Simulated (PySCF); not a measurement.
Species: C₄H₈O.
Z-matrix (Å and degrees, GFN2-xTB geometry), rows numbered from 1:
```
C 
C   1  1.4943
C   2  1.3251  1  122.92
O   3  1.3598  2  128.79  1   179.95
C   4  1.4062  3  117.46  2    -0.19
H   1  1.0868  2  110.89  3     0.09
H   1  1.0901  2  110.44  3  -120.52
H   1  1.0900  2  110.43  3   120.68
H   2  1.0799  1  115.57  3   180.00
H   3  1.0820  2  121.73  1    -0.04
H   5  1.0887  4  106.10  3   179.96
H   5  1.0950  4  111.31  3   -61.02
H   5  1.0950  4  111.33  3    60.94
```

PySCF, density fitting, gas phase, GFN2-xTB geometry. The standard run uses grid level 2 after a coarse-grid start, the def2-universal JK fitting basis (with tight functions added where the orbital basis needs them), an energy threshold of 1e-9 Eh and DIIS. The changed runs have no coarse-grid stage.

Q: Standard PBE0/pcSseg-1: E = -232.126263 Eh, HOMO -6.339 eV, LUMO 1.259 eV, dipole 1.131 D, 14 cycles (coarse-grid cycles included). What changes at PBE0/pcSseg-1 with: damping 0.1 at the start, DIIS from the seventh cycle?

A: E = -232.126263 Eh (0.000 mEh), HOMO -6.339 eV (0.000), LUMO 1.259 eV (0.000), dipole 1.131 D (0.000), 16 SCF cycles. The result matches the standard run within 0.02 mEh and 0.003 eV; such settings steer the iterations and don't enter the energy expression.

The cycles:
```
cycle   1  E = -232.0741721665  dE =  5.274e-01  |g| = 5.018e-01  |ddm| = 3.015e+00
cycle   2  E = -232.0723660836  dE =  1.806e-03  |g| = 5.380e-01  |ddm| = 7.931e-01
cycle   3  E = -232.0540285442  dE =  1.834e-02  |g| = 6.561e-01  |ddm| = 7.873e-01
cycle   4  E = -231.9969246879  dE =  5.710e-02  |g| = 8.509e-01  |ddm| = 9.987e-01
cycle   5  E = -231.9176279727  dE =  7.930e-02  |g| = 1.134e+00  |ddm| = 1.239e+00
cycle   6  E = -231.2039593986  dE =  7.137e-01  |g| = 2.111e+00  |ddm| = 2.557e+00
cycle   7  E = -230.0391237976  dE =  1.165e+00  |g| = 3.483e+00  |ddm| = 3.487e+00
cycle   8  E = -232.0705381222  dE = -2.031e+00  |g| = 5.440e-01  |ddm| = 1.811e+00
cycle   9  E = -232.0899818115  dE = -1.944e-02  |g| = 3.790e-01  |ddm| = 4.502e-01
cycle  10  E = -232.1260230624  dE = -3.604e-02  |g| = 3.644e-02  |ddm| = 3.008e-01
cycle  11  E = -232.1262432198  dE = -2.202e-04  |g| = 9.176e-03  |ddm| = 2.392e-02
cycle  12  E = -232.1262618525  dE = -1.863e-05  |g| = 2.160e-03  |ddm| = 8.765e-03
cycle  13  E = -232.1262628301  dE = -9.777e-07  |g| = 4.257e-04  |ddm| = 1.657e-03
cycle  14  E = -232.1262628717  dE = -4.157e-08  |g| = 6.559e-05  |ddm| = 4.145e-04
cycle  15  E = -232.1262628727  dE = -1.008e-09  |g| = 2.014e-05  |ddm| = 8.175e-05
cycle  16  E = -232.1262628728  dE = -1.008e-10  |g| = 4.524e-06  |ddm| = 2.278e-05
```

Timing: of two timed runs behind this (PBE0/pcSseg-1 NMR shielding; inputs of 13 atoms), the shorter took 9 s of wall time and the longer 9.5 s, on one thread of Arm Neoverse V1 (where recorded). Some hosts were shared with other jobs.
